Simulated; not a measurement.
Job for the program: R-B97M-V/def2-TZVPPD on Si2H6 (SMILES [SiH3][SiH3]). Files ending in .json are basis or fitting sets from the Basis Set Exchange.

Input:
```yaml
crystal:
  periodic: [false, false, false]
  atoms:
    - {symbol: Si, position_ang: [0.67786002, 0.81698131, 3.97469904]}
    - {symbol: Si, position_ang: [-0.80745948, -0.99635866, 3.91276558]}
    - {symbol: H, position_ang: [0.02404890, 2.04186182, 3.45465901]}
    - {symbol: H, position_ang: [1.87917165, 0.53419789, 3.15339811]}
    - {symbol: H, position_ang: [1.10721163, 1.06617713, 5.37287014]}
    - {symbol: H, position_ang: [-1.99224097, -0.71175351, 4.75842128]}
    - {symbol: H, position_ang: [-0.14041717, -2.21798373, 4.42517366]}
    - {symbol: H, position_ang: [-1.26804614, -1.25603419, 2.52766013]}
basis:
  gaussian:
    orbitals: def2-TZVPPD.json
hamiltonian:
  xc: {name: B97M-V}
scf: {lower_state_search: off}
```

The log:

```
Functional definition: B97M-V
[...]
these checks for a lower state are left out or cut short: stability, starts, cluster_reference, orbital_swaps, neighbouring_geometries, increment
integrals: 0.12 GiB planned
964 factors; their error is unknown
mean field: 0.85 GiB planned
mean field evaluation 1: about -15848.2210 eV, gradient 1.4e1 eV
mean field evaluation 2: about -15848.9337 eV, gradient 7.5e0 eV
mean field evaluation 4: about -15849.1207 eV, gradient 6.0e-1 eV
mean field evaluation 8: about -15849.0993 eV, gradient 3.6e-1 eV
mean field evaluation 16: about -15849.0995 eV, gradient 1.1e-5 eV
mean field -15849.09947574 eV, -582.4436628280 hartree, gradient 3.8e-6 eV, S^2 0.000000; 0 other end points of the search recorded, 0 dependent functions left out
reference -15849.09954468 eV, -582.4436653616 hartree; 17, 17 occupied and 181, 181 virtual orbitals, 964 factors
Total energy: -15849.09954468 eV, -582.4436653616 hartree
Checks for a lower state left out: stability, starts, cluster_reference, orbital_swaps, neighbouring_geometries, increment
```

The calculation finished and met its thresholds.

Cost: roughly 12 core-seconds.
